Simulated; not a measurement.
System: 1T (CdI2-type) HfSe2. Method: HSE06 (PAW).

Settings: plane-wave cutoff 460 eV, 9×9×4 k mesh (along the axes of the cell as run), Fermi–Dirac smearing 0.01 eV, scalar-relativistic PAW data made under PBE.

Cell (relaxed at this level):

```cif
data_HfSe2
_chemical_formula_sum 'Hf1 Se2'
_space_group_name_H-M_alt 'P 1'
_space_group_IT_number 1
_cell_length_a 3.77013
_cell_length_b 3.77013
_cell_length_c 6.83755
_cell_angle_alpha 90.000
_cell_angle_beta 90.000
_cell_angle_gamma 120.000
loop_
_space_group_symop_operation_xyz
  'x, y, z'
loop_
_atom_site_label
_atom_site_type_symbol
_atom_site_fract_x
_atom_site_fract_y
_atom_site_fract_z
_atom_site_occupancy
Hf1 Hf 0.00000 0.00000 0.00000 1
Se1 Se 0.33333 0.66667 0.22787 1
Se2 Se 0.66667 0.33333 0.77213 1
```

**Question.** What does this level give for the band gap and smallest direct gap on the k points sampled?

**Answer.** 
* **band gap**: 1.28 eV
* **smallest direct gap on the k points sampled**: 2.30 eV

Note: the cell comes from a level without a dispersion term, which matters for the spacing of layers, chains or molecules; the cell has widely spaced layers and the level no dispersion term, so their spacing and the moduli can rest on weak binding.

Spin–orbit coupling is not included.

Static lattice: no zero-point or thermal effects.
